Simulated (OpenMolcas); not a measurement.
**AlH2O (SMILES [O][AlH2]): a chain of runs**

Aim: a single-point energy (ROHF/ANO-RCC-MB), then the energy (CASSCF(3,3)/ANO-RCC-VDZP), then an energy scan (CASPT2(3,3)/ANO-RCC-VDZP), then the energy along one coordinate (SC-NEVPT2(3,3)/ANO-RCC-VDZP), then the energy along one coordinate (MC-PDFT[tPBE](3,3)/ANO-RCC-VDZP) of AlH2O. 

The calculation is run with OpenMolcas 26.06.

## (1) The molecule

AlH2O: 4 atoms, total charge 0, spin state doublet. As SMILES, `[O][AlH2]`. Geometry: relaxed at PBE0-D4/def2-TZVP.

Bond lengths: O1–Al2 1.727 Å, Al2–H3 1.578 Å, Al2–H4 1.578 Å. Angles: O1–Al2–H3 115.8°, O1–Al2–H4 115.8°, H3–Al2–H4 128.3°.

## (2) A single-point energy at ROHF/ANO-RCC-MB (DKH2) (run 1)

The input, mol.xyz:

```xyz
4

O      0.062600    -0.856300     1.401400
Al     0.011300     0.029900    -0.080400
H     -1.149600    -0.360800    -1.076000
H      1.131100     1.126800    -0.265300
```

The input, step1.input:

```
&GATEWAY
  Coord = mol.xyz
  Basis = ANO-RCC-MB
  Group = NoSym

&SEWARD

&SCF
  UHF
  Spin = 2
  PrOrbitals = 0

&RASSCF
  FileOrb = $Project.UnaOrb
  Spin = 2
  Nactel = 1 0 0
  Inactive = 11
  Ras2 = 1
  OutOrbitals = Canonical
  OrbListing = Nothing
```

The run is started by

```
export MOLCAS_MEM=1860
pymolcas step1.input > step1.log
```

Output, cut to the lines that bear on the results:

```text
--- Start Module: gateway ---
[...]
--- Stop Module: gateway /rc=_RC_ALL_IS_WELL_ ---
[...]
      Basis functions           16
[...]
--- Start Module: scf ---
[...]
       Convergence after  13 Iterations
[...]
::    Total SCF energy                               -318.3363598000
[...]
      Total spin, S                                     0.5049678281
[...]
--- Stop Module: scf /rc=_RC_ALL_IS_WELL_ ---
[...]
--- Start Module: rasscf ---
[...]
      Number of active orbitals                  1
[...]
      Spin quantum number                      0.5
[...]
      Active orbitals                            1
[...]
      Number of CSFs                             1
[...]
      Number of root(s) required                 1
[...]
      Convergence after  8 iterations
[...]
      printout of CI-coefficients larger than  0.05 for root  1
      energy=    -318.335138
      conf/sym  1     Coeff  Weight
             1  u   1.00000 1.00000
      Natural orbitals and occupation numbers for root  1
      sym 1:   1.000000
      ************************************************************************************************************************
      *                                                    Final results                                                     *
[...]
::    RASSCF root number  1 Total energy:   -318.33513841
[...]
      Total electronic charge=   23.000000
      Total            charge=   -0.000000
[...]
      Dipole Moment (debye):
      Origin of the operator (angstrom)=    0.0286   -0.2693    0.4199
                   X= -5.0605E-02               Y=  8.7890E-01               Z= -1.4703E+00           Total=  1.7137E+00
      Quadrupole Moment (debye*angstrom):
[...]
--- Stop Module: rasscf /rc=_RC_ALL_IS_WELL_ ---
[...]
```

It took 4.2 s on 1 thread of Intel Xeon Platinum 8259CL at 2.50GHz (Skylake/Cascade Lake), shared host; peak memory 0.37 GiB.

## (3) A single-point energy at CASSCF(3,3)/ANO-RCC-VDZP (DKH2) (run 2)

mol.xyz is that of step 2.

The input, step2.inp:

```
&gateway
 coord=mol.xyz
 basis=ANO-RCC-MB
 group=NoSym

&seward

&rasscf
 fileorb=$CurrDir/step1.RasOrb
 alter=2
 1 8 11
 1 13 14
 spin=2
 nactel=3 0 0
 inactive=10
 ras2=3
 orblisting=Nothing
>>> COPY $Project.RunFile RUNFIL1
>>> COPY $Project.RasOrb INPORB

&gateway
 coord=mol.xyz
 basis=ANO-RCC-VDZP
 group=NoSym

&seward
>>> COPY $Project.RunFile RUNFIL2

&expbas

&rasscf
 fileorb=$Project.ExpOrb
 spin=2
 nactel=3 0 0
 inactive=10
 ras2=3
 orblisting=Nothing
```

The run is started by

```
export MOLCAS_MEM=1860
pymolcas step2.inp > step2.log
```

Output, cut to the lines that bear on the results:

```text
--- Start Module: gateway ---
[...]
      Basis functions           16
[...]
      Number of active orbitals                  3
[...]
      Spin quantum number                      0.5
[...]
      Active orbitals                            3
[...]
      Number of CSFs                             8
[...]
      Number of root(s) required                 1
[...]
      Convergence after 13 iterations
[...]
      printout of CI-coefficients larger than  0.05 for root  1
      energy=    -318.344184
      conf/sym  111     Coeff  Weight
             1  2u0   0.99578 0.99157
             8  0u2   0.07893 0.00623
      Natural orbitals and occupation numbers for root  1
      sym 1:   1.985342   1.000000   0.014658
      ************************************************************************************************************************
      *                                                    Final results                                                     *
[...]
::    RASSCF root number  1 Total energy:   -318.34418418
[...]
      Basis functions           42
[...]
      Convergence after 15 iterations
[...]
::    RASSCF root number  1 Total energy:   -318.45322540
[...]
      Total electronic charge=   23.000000
      Total            charge=   -0.000000
[...]
```

It took 10 s on 1 thread of Intel Xeon Platinum 8259CL at 2.50GHz (Skylake/Cascade Lake), shared host; peak memory 0.38 GiB.

(Part 1 of 4 ends here.)
